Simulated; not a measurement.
Input file:

```yaml
crystal:
  periodic: [false, false, false]
  atoms:
    - {symbol: Na, position_ang: [0.000000, 0.000000, 0.000000]}
    - {symbol: H, position_ang: [0.000000, 0.000000, -2.354150]}
    - {symbol: H, position_ang: [0.000000, 0.000000, 2.354150]}
basis:
  gaussian: {orbitals: x2c-TZVPPall}
total_charge: 1
magnetization: {spin_polarized: false, initial_magnetization: 2}
correlation: {method: ccsd_t, electrons: outside_noble_gas}
scf: {omitted_lower_state_checks: [cluster_reference]}
output: {forces: true}
```

```sh
$ dft run in.yaml --threads 1 --pin off --events-out ev --progress --plain --max-ram 2393MiB
```

Log:

```
these checks for a lower state are left out or cut short: cluster_reference
427 factors; integrals over basis functions are off by at most 1.0e-3 eV
mean field evaluation 1: about -4431.5749 eV, gradient 5.9e0 eV
mean field evaluation 2: about -4431.5749 eV, gradient 5.9e0 eV
mean field evaluation 4: about -4432.2162 eV, gradient 4.1e-1 eV
mean field evaluation 8: about -4432.2184 eV, gradient 2.1e-4 eV
mean field -4432.21843419 eV, -162.8810231908 hartree, gradient 1.8e-6 eV, S^2 2.000000; 0 other end points of the search recorded, 0 dependent functions left out
5 core orbitals not correlated: weight in the atoms' cores, before any rotation towards them, 1.000 or more for the frozen orbitals, at most 0.000 for the correlated occupied ones
reference -4432.21843419 eV, -162.8810231908 hartree; 2, 0 occupied and 53, 55 virtual orbitals, 427 factors
second order -0.00037196 eV of doubles, -0.00000000 eV of singles
cycle   1  -0.00050899 eV  change   -1.4e-4 eV  update   1.1e-3
cycle   2  -0.00059961 eV  change   -9.1e-5 eV  update   4.5e-4
cycle   3  -0.00060015 eV  change   -5.5e-7 eV  update   2.6e-5
cycle   4  -0.00060019 eV  change   -3.9e-8 eV  update   3.4e-6
cycle   5  -0.00060019 eV  change    5.6e-9 eV  update   4.3e-7
perturbative correction 0.00000000 eV, 0.0000000000 hartree
the calculation of the forces begins
Total energy: -4432.21903438 eV, -162.8810452473 hartree
Relativity: scalar
Atom 0 at     0.000000     0.000000     0.000000 Å, force     0.000000     0.000000    -0.000000 eV/Å
Atom 1 at     0.000000     0.000000    -2.354150 Å, force    -0.000000    -0.000000    -0.170681 eV/Å
Atom 2 at     0.000000     0.000000     2.354150 Å, force    -0.000000    -0.000000     0.170681 eV/Å
Dipole moment:    -0.000000     0.000000    -0.000000 e Å
Checks for a lower state left out: cluster_reference
```

Forces (eV/Å):
```
Na   0.000  0.000  0.000
H    0.000  0.000 -0.171
H    0.000  0.000  0.171
```

Ran on 1 thread of INTEL XEON PLATINUM 8581C, shared host: 1.6 s wall, 0.23 GiB peak host memory.

Hardware: one thread of Intel Xeon Platinum 8581C. The machine was shared with other jobs. The program was a development build.
